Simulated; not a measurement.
Band gap (eV) of solids that are layered or, for trigonal Se, built of chains, at two levels: PBE (plane waves, PAW), and HSE06 (plane waves, PAW).

PBE and HSE06 values are at the measured cell. Atoms are relaxed with PBEsol in SnS₂, ZrSe₂, SnSe₂, Sb and black phosphorus, and at their published positions in the others.

```tsv
solid	PBE	HSE06	shift (eV)
1T (CdI2-type) SnS₂	1.38	2.25	+0.87
1T (CdI2-type) ZrSe₂	0.24	0.88	+0.64
rhombohedral A7 Bi	0.00	0.00	0.00
rhombohedral A7 Sb	0.00	0.00	0.00
litharge PbO	1.20	1.86	+0.66
tetradymite Bi₂Te₃	0.29	0.64	+0.35
1T (CdI2-type) SnSe₂	0.53	1.17	+0.64
trigonal Se	1.02	1.78	+0.76
black phosphorus	0.00	0.13	+0.13
1T (CdI2-type) MgI₂	3.49	4.45	+0.96
```

The shifts run from 0.00 eV to +0.96 eV, with a median of +0.64 eV.

Over all 10 rows HSE06 is the larger in 8.

The program's runs of these crystals have no spin polarisation.

Spin–orbit coupling is included only where a level's name says +SOC; with heavier elements it mostly lowers gaps and can invert bands. A gap of zero means that the bands touch or overlap. Density-functional gaps are differences of (generalised) Kohn–Sham levels. The program's density-functional and Hartree–Fock values are scalar-relativistic unless marked +SOC, with PAW data made under PBE.
